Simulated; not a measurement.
Debugging a test of scalar relativity of ClMg (the DFT code, driven from Python).

Notebook, run cell by cell (the value of a cell's last expression is shown):

```python
import dft as az
import numpy as np
```

```python
FUNCTIONAL = 'pbe0'
```

```python
system = (
    az.Crystal.molecule()
    .atom('Mg', (1.0522, -0.3998, 0.524))
    .atom('Cl', (-1.0228, 0.3397, -0.5199))
)
```

```python
base = system.calculation()
base = base.functional(FUNCTIONAL)
base = base.spin('collinear', total=2)
base = base.forces()
sets = {'none': 'cc-pVTZ', 'scalar': 'cc-pVTZ-DK'}
found = {kind: base.basis(gaussian=basis).pseudopotentials(relativity=kind).run().report for kind, basis in sets.items()}
for kind, each in found.items():
    dipole = 4.803205 * np.linalg.norm(each['charge_distribution']['dipole_moment_e_ang'])
    print(f'{kind:7s} E = {each["free_energy_ev"]:.4f} eV  dipole {dipole:.3f} D  largest force {np.abs(each["forces_ev_ang"]).max():.4f} eV/A')
print(f'relativity lowers the total energy by {found["none"]["free_energy_ev"] - found["scalar"]["free_energy_ev"]:.3f} eV')
```

    Traceback (most recent call last):
      File "<cell 4>", line 6, in <module>
        found = {kind: base.basis(gaussian=basis).pseudopotentials(relativity=kind).run().report for kind, basis in sets.items()}
                       ~~~~~~~~~~~~~~~~~~~~~~~~~~~~~~~~~~~~~~~~~~~~~~~~~~~~~~~~~~~~~~~~^^
      ...
    dft.GaussianBasisError: a molecule whose nuclei and cores have a total charge of 29 cannot have a net charge of 0 together with 2 unpaired electrons

Find the fault and give the corrected session.

The fault: the count of unpaired electrons doesn't fit the count of electrons. The correction:

```diff
--- before
+++ after
@@
 base = base.functional(FUNCTIONAL)
-base = base.spin('collinear', total=2)
+base = base.spin('collinear', total=1)
 base = base.forces()
```

Notebook, run cell by cell (the value of a cell's last expression is shown):

(earlier cells as before)

In [4]:
```python
base = system.calculation()
base = base.functional(FUNCTIONAL)
base = base.spin('collinear', total=1)
base = base.forces()
sets = {'none': 'cc-pVTZ', 'scalar': 'cc-pVTZ-DK'}
found = {kind: base.basis(gaussian=basis).pseudopotentials(relativity=kind).run().report for kind, basis in sets.items()}
for kind, each in found.items():
    dipole = 4.803205 * np.linalg.norm(each['charge_distribution']['dipole_moment_e_ang'])
    print(f'{kind:7s} E = {each["free_energy_ev"]:.4f} eV  dipole {dipole:.3f} D  largest force {np.abs(each["forces_ev_ang"]).max():.4f} eV/A')
print(f'relativity lowers the total energy by {found["none"]["free_energy_ev"] - found["scalar"]["free_energy_ev"]:.3f} eV')
```
```text
none    E = -17961.9065 eV  dipole 4.506 D  largest force 1.3421 eV/A
scalar  E = -18008.9326 eV  dipole 4.502 D  largest force 1.3416 eV/A
relativity lowers the total energy by 47.026 eV
```

Total energies depend on the basis set; only differences at equal settings carry meaning. The geometry is a force-field or estimated start, not a minimum of this method. The basis set changes with the Hamiltonian (a set recontracted for scalar relativity), and most of the change in the total lies in the cores. The species is open-shell (spin multiplicity 2). The spin state was assumed, and another may lie lower. It ran for 3.6 s on 1 thread of Arm Neoverse V2, with other jobs on the host, peak memory 0.21 GiB.
